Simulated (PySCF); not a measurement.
Isomers of C4H8O, mass 72.058 u with the commonest isotopes. Level of theory: PySCF, PBE0-D3(BJ)/def2-TZVP geometry optimisation, gas phase. One conformer each, none proved a minimum here; rigid rotors.

**Question.** Order these by radius of gyration √(Σ m r²/M), smallest first.
A. `[CH2:1]=[CH:2][O:3][CH2:4][CH3:5]` with C1–C2–O3–C4 0°, C2–O3–C4–C5 179°
B. `[CH2:1]=[CH:2][CH2:3][O:4][CH3:5]` with C1–C2–C3–O4 -126°, C2–C3–O4–C5 71°
C. `[CH3:1][CH2:2][CH2:3][CH:4]=[O:5]` with C1–C2–C3–C4 180°, C2–C3–C4–O5 0° (butanal)
D. `[CH3:1][CH:2]([CH3:3])[CH:4]=[O:5]` with C1–C2–C4–O5 120° (isobutyraldehyde)

**Answer.** D (1.618 Å), B (1.646 Å), A (1.687 Å), C (1.767 Å).

**Question.** Order these by rotational constant A, smallest first.
A. `[CH2:1]=[CH:2][O:3][CH2:4][CH3:5]` with C1–C2–O3–C4 0°, C2–O3–C4–C5 179° (ethyl vinyl ether)
B. `[CH2:1]=[CH:2][CH2:3][O:4][CH3:5]` with C1–C2–C3–O4 -126°, C2–C3–O4–C5 71°
C. `[CH3:1][CH:2]([CH3:3])[CH:4]=[O:5]` with C1–C2–C4–O5 120° (isobutyraldehyde)
D. `[CH3:1][CH2:2][CH2:3][CH:4]=[O:5]` with C1–C2–C3–C4 180°, C2–C3–C4–O5 0° (butanal)

**Answer.** C (7778 MHz), B (10839 MHz), D (15336 MHz), A (16585 MHz).

**Question.** Order these by rotational constant C, smallest first.
A. `[CH3:1][CH:2]([CH3:3])[CH:4]=[O:5]` with C1–C2–C4–O5 120° (isobutyraldehyde)
B. `[CH2:1]=[CH:2][O:3][CH2:4][CH3:5]` with C1–C2–O3–C4 0°, C2–O3–C4–C5 179° (ethyl vinyl ether)
C. `[CH2:1]=[CH:2][CH2:3][O:4][CH3:5]` with C1–C2–C3–O4 -126°, C2–C3–O4–C5 71°
D. `[CH3:1][CH2:2][CH2:3][CH:4]=[O:5]` with C1–C2–C3–C4 180°, C2–C3–C4–O5 0°

**Answer.** D (2293 MHz), B (2504 MHz), C (2756 MHz), A (2843 MHz).

```tsv
SMILES	point group	Ia (u·Å²)	Ib (u·Å²)	Ic (u·Å²)	κ	μa (D)	μb (D)	μc (D)
CC(C)C=O	Cs	64.97	134.34	177.78	-0.63	2.85	0.00	0.62
C=CCOC	C1	46.63	160.30	183.35	-0.90	0.72	0.77	0.47
C=COCC	Cs	30.47	177.72	201.86	-0.95	0.66	0.72	0.00
CCCC=O	Cs	32.95	196.71	220.43	-0.96	1.66	2.06	0.00
```

Run times: 4 timed runs behind this (PBE0-D3(BJ)/def2-TZVP geometry optimisation; inputs of 13 atoms) needed 22 s to 11 min of wall time each, on 1 to 2 threads of various AMD EPYC, Arm Neoverse and Intel Xeon processors. The hosts were shared with other jobs.
